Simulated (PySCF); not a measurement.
Isomers of C10H9N, one GFN2-xTB conformer each. Single-point energies are computed at PBE0/pcSseg-1 (PySCF, gas phase, no added dispersion term), electronic only.

**Question.** Rank them by PBE0/pcSseg-1 energy, lowest first (kJ/mol).
A. `[CH2:1]=[N:2][c:3]1[cH:4][cH:5][cH:6][c:7]([C:8]#[C:9][CH3:10])[cH:11]1` with C1–N2–C3–C4 137°
B. `[CH:1]#[C:2]/[CH:3]=[CH:4]/[C:5](=[CH:6]/[CH3:7])/[CH:8]=[CH:9]/[C:10]#[N:11]` with C3–C4–C5–C6 -160°, C4–C5–C8–C9 40°
C. `[N:1]#[C:2]/[CH:3]=[CH:4]\[C@:5]12[CH:6]=[CH:7][C@H:8]([CH:9]=[CH:10]1)[CH2:11]2` with C3–C4–C5–C6 61°
D. `[cH:1]1[cH:2][cH:3][c:4](-[n:5]2[cH:6][cH:7][cH:8][cH:9]2)[cH:10][cH:11]1` with C3–C4–N5–C6 147° (N-phenylpyrrole)

**Answer.** D (0.0), A (204.2), C (276.9), B (368.2).

As drawn, the lowest has an aromatic ring, which the highest lacks; the highest has a C≡N group, a C≡C bond and a C=C bond outside aromatic rings, which the lowest lacks. GFN2-xTB itself gives, in the same order: 0.0, 224.8, 297.9, 447.5. Both levels put the same isomer lowest; measured from each level's own lowest isomer, the values differ by up to 79.3 kJ/mol (C#C/C=C/C(=C/C)/C=C/C#N: 447.5 against 368.2).

**Question.** Which frontier levels, dipoles and rotational constants go with these structures?

**Answer.** 
```tsv
SMILES	HOMO (eV, PBE0/pcSseg-1)	LUMO (eV)	dipole (D)	A, B, C (MHz)
c1ccc(-n2cccc2)cc1	-6.28	-0.61	1.49	3576, 714.7, 610.9
C=Nc1cccc(C#CC)c1	-6.43	-1.18	1.91	2104, 612.2, 479.6
N#C/C=C\[C@]12C=C[C@H](C=C1)C2	-6.72	-1.55	3.96	2352, 906.8, 842.6
C#C/C=C/C(=C/C)/C=C/C#N	-6.64	-2.10	4.85	1105, 703.2, 436.1
```

Run times: 4 timed runs behind this (PBE0/pcSseg-1 NMR shielding; inputs of 20 atoms) took 42 to 85 s of wall time each, on one thread (processor not recorded).
